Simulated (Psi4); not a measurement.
**C3O2 (carbon suboxide) at B3LYP/6-311+G(d,p)**

Aim: the vertical singlet–triplet gap of C3O2 (carbon suboxide) at B3LYP/6-311+G**, from 2 runs. 

Program for the calculation: Psi4 1.11.

2 further runs of the same task are left out: 1 that didn't finish, 1 set aside as unsound or not needed.

### Step 1. The structure to begin with

C3O2: 5 atoms, total charge 0, spin state singlet. SMILES: `O=C=C=C=O`. The shape is that of a PBE0-D4/def2-TZVP optimisation.

Bond lengths: O1–C2 1.155 Å, C2–C3 1.272 Å, C3–C4 1.272 Å, C4–O5 1.155 Å. Angles: O1–C2–C3 180.0°, C2–C3–C4 179.9°, C3–C4–O5 180.0°.

### Step 2. Energy and forces at B3LYP/6-311+G(d,p)

Input file job.dat:

```
memory 1.6 GB

molecule {
  O      0.309400    -2.066800     1.252900
  C      0.166300    -1.090000     0.652600
  C      0.008600    -0.014800    -0.008100
  C     -0.146600     1.060500    -0.669200
  O     -0.287900     2.037500    -1.269700
  symmetry c1
}

set globals {
  basis                6-311+G**
  puream               true
  e_convergence        1e-09
  d_convergence        1e-08
  scf_type             pk
  dft_radial_points    99
  dft_spherical_points 590
}

result, w = gradient("b3lyp", return_wfn=True)
oeprop(w, "QUADRUPOLE", "LOWDIN_CHARGES", "WIBERG_LOWDIN_INDICES", title="B3LYP")
```

On the command line:

```console
$ psi4 -n 1 job.dat job.out
```

job.out:

```text
[...]
  Running in c1 symmetry.
[...]
  Nuclear repulsion =  123.055122810583683
[...]
  Multiplicity = 1
[...]
  Nalpha       = 17
  Nbeta        = 17
[...]
    Number of basis functions: 110
[...]
   @RKS iter   1:  -264.55795892730362   -4.00672e-01   7.05343e-03 DIIS/ADIIS
[...]
   @RKS iter  11:  -264.80516273291948   -2.27374e-13   2.67113e-09 DIIS
[...]
    Orbital Energies [Eh]
    ---------------------
    Doubly Occupied:
       1A    -19.215605     2A    -19.215590     3A    -10.332174
       4A    -10.332166     5A    -10.211924     6A     -1.153811
       7A     -1.153123     8A     -0.837849     9A     -0.716545
      10A     -0.545881    11A     -0.539302    12A     -0.499688
      13A     -0.499688    14A     -0.474247    15A     -0.474247
      16A     -0.303282    17A     -0.303282
[...]
  @RKS Final Energy:  -264.80516273291948
   => Energetics <=
    Nuclear Repulsion Energy =            123.0551228105836827
    One-Electron Energy =                -602.6882093974041936
    Two-Electron Energy =                 241.8370479087580236
    DFT Exchange-Correlation Energy =     -27.0091240548569971
    Empirical Dispersion Energy =           0.0000000000000000
    VV10 Nonlocal Energy =                  0.0000000000000000
    Total Energy =                       -264.8051627329194844
[...]
  -Total Gradient:
     Atom            X                  Y                   Z
    ------   -----------------  -----------------  -----------------
       1       -0.001379176824     0.009446759067    -0.005803823249
       2        0.001197782292    -0.008165239591     0.005014278634
       3       -0.000019735539     0.000012865026     0.000002175332
       4       -0.001148599258     0.008064049078    -0.004973422712
       5        0.001349722382    -0.009358433600     0.005760792652
[...]
 Multipole Moments:
 ------------------------------------------------------------------------------------
     Multipole            Electronic (a.u.)      Nuclear  (a.u.)        Total (a.u.)
 ------------------------------------------------------------------------------------
 L = 1.  Multiply by 2.5417464519 to convert [e a0] to [Debye]
 Dipole X            :          0.0001719            0.0000067            0.0001786
 Dipole Y            :         -0.0002412            0.0000006           -0.0002406
 Dipole Z            :          0.0000481           -0.0000008            0.0000472
 Magnitude           :                                                    0.0003034
 L = 2.  Multiply by 1.3450342976 to convert [e a0^2] to [Debye ang]
 Quadrupole XX       :        -25.5775597            6.1451217          -19.4324381
 Quadrupole XY       :         42.8651901          -42.2266502            0.6385399
[...]
```

Run time: 26 s. Hardware: 1 thread of AMD EPYC 7R43 (Zen 3), shared host; peak memory 0.52 GiB.

### Step 3. The triplet, same level

Input file calc.py:

```python
import psi4

psi4.set_memory('1600 MB')
psi4.set_num_threads(1)
psi4.set_output_file('psi4.out', False)

mol = psi4.geometry("""
0 3
O      0.309400    -2.066800     1.252900
C      0.166300    -1.090000     0.652600
C      0.008600    -0.014800    -0.008100
C     -0.146600     1.060500    -0.669200
O     -0.287900     2.037500    -1.269700
symmetry c1
no_reorient
no_com
""")

psi4.set_options({
    'basis': '6-311+G**',
    'reference': 'uks',
    'puream': True,
    'e_convergence': 1e-09,
    'd_convergence': 1e-08,
    'scf_type': 'pk',
    'dft_radial_points': 99,
    'dft_spherical_points': 590,
    'maxiter': 100,
})

e, wfn = psi4.gradient('b3lyp', molecule=mol, return_wfn=True)
psi4.oeprop(wfn, 'WIBERG_LOWDIN_INDICES', 'DIPOLE', 'LOWDIN_CHARGES', title='B3LYP')
print('gradient / Eh bohr^-1')
print(e.np.round(6))
print(f'energy = {wfn.energy():.10f} Eh')
```

On the command line:

```console
$ python calc.py
```

psi4.out:

```text
[...]
  Running in c1 symmetry.
[...]
  Nuclear repulsion =  123.055122810583683
[...]
  Multiplicity = 3
[...]
  Nalpha       = 18
  Nbeta        = 16
[...]
    Number of basis functions: 110
[...]
   @UKS iter   1:  -264.45998267289718   -3.02696e-01   6.06249e-03 DIIS/ADIIS
[...]
   @UKS iter  15:  -264.65771587739636   -1.62004e-11   8.45974e-09 DIIS
[...]
   @S^2 Observed:                2.005196301E+00
[...]
    Orbital Energies [Eh]
    ---------------------
    Alpha Occupied:
       1A    -19.216032     2A    -19.216028     3A    -10.294090
       4A    -10.294072     5A    -10.272442     6A     -1.153976
       7A     -1.153188     8A     -0.867040     9A     -0.734955
      10A     -0.547371    11A     -0.540680    12A     -0.525343
      13A     -0.499853    14A     -0.496135    15A     -0.470531
      16A     -0.357143    17A     -0.321949    18A     -0.154016
    Alpha Virtual:
      19A     -0.071803    20A     -0.012116    21A      0.021487
      22A      0.039473    23A      0.041194    24A      0.060244
      25A      0.086527    26A      0.088418    27A      0.094360
[...]
  @UKS Final Energy:  -264.65771587739636
   => Energetics <=
    Nuclear Repulsion Energy =            123.0551228105836827
    One-Electron Energy =                -602.6073649695885024
    Two-Electron Energy =                 241.9353511219005668
    DFT Exchange-Correlation Energy =     -27.0408248402920819
    Empirical Dispersion Energy =           0.0000000000000000
    VV10 Nonlocal Energy =                  0.0000000000000000
    Total Energy =                       -264.6577158773963561
[...]
  -Total Gradient:
     Atom            X                  Y                   Z
    ------   -----------------  -----------------  -----------------
       1       -0.008778701528     0.059949348690    -0.036852714660
       2        0.003719831207    -0.025299346517     0.015554654601
       3        0.000026718768     0.000012570218    -0.000013198311
       4       -0.003626274108     0.025223938697    -0.015479651808
       5        0.008658413472    -0.059886511247     0.036790911860
[...]
 Multipole Moments:
 ------------------------------------------------------------------------------------
     Multipole            Electronic (a.u.)      Nuclear  (a.u.)        Total (a.u.)
 ------------------------------------------------------------------------------------
 L = 1.  Multiply by 2.5417464519 to convert [e a0] to [Debye]
 Dipole X            :         -0.6461151            0.6459084           -0.0002067
 Dipole Y            :          0.9452275           -0.9452410           -0.0000136
 Dipole Z            :          0.5343463           -0.5340366            0.0003097
 Magnitude           :                                                    0.0003726
[...]
```

Standard output:

```text
gradient / Eh bohr^-1
[[-8.7790e-03  5.9949e-02 -3.6853e-02]
 [ 3.7200e-03 -2.5299e-02  1.5555e-02]
 [ 2.7000e-05  1.3000e-05 -1.3000e-05]
 [-3.6260e-03  2.5224e-02 -1.5480e-02]
 [ 8.6580e-03 -5.9887e-02  3.6791e-02]]
energy = -264.6577158774 Eh
```

It took 52 s on 1 thread of AMD EPYC 7R43 (Zen 3), shared host; peak memory 0.52 GiB.

### Step 4. Outcome

Level: B3LYP/6-311+G**.

| quantity | value |
| --- | --- |
| singlet: total energy | -264.80516 Eh |
| singlet: dipole moment | 0.00 D |
| singlet: HOMO energy | -8.25 eV |
| singlet: LUMO energy | -2.09 eV |
| singlet: HOMO–LUMO gap | 6.16 eV |
| singlet: largest force on an atom | 0.575 eV/Å |
| triplet: total energy | -264.65772 Eh |
| triplet: dipole moment | 0.00 D |
| triplet: HOMO energy (highest over α and β) | -4.19 eV |
| triplet: ⟨S²⟩ | 2.005 |
| triplet: largest force on an atom | 3.647 eV/Å |
| vertical energy of the triplet above the singlet | 4.012 eV |

At this shape the triplet lies 4.01 eV (387 kJ/mol) above the singlet. The largest force (singlet) is 0.57 eV/Å: the shape isn't a stationary point for this species at this level.
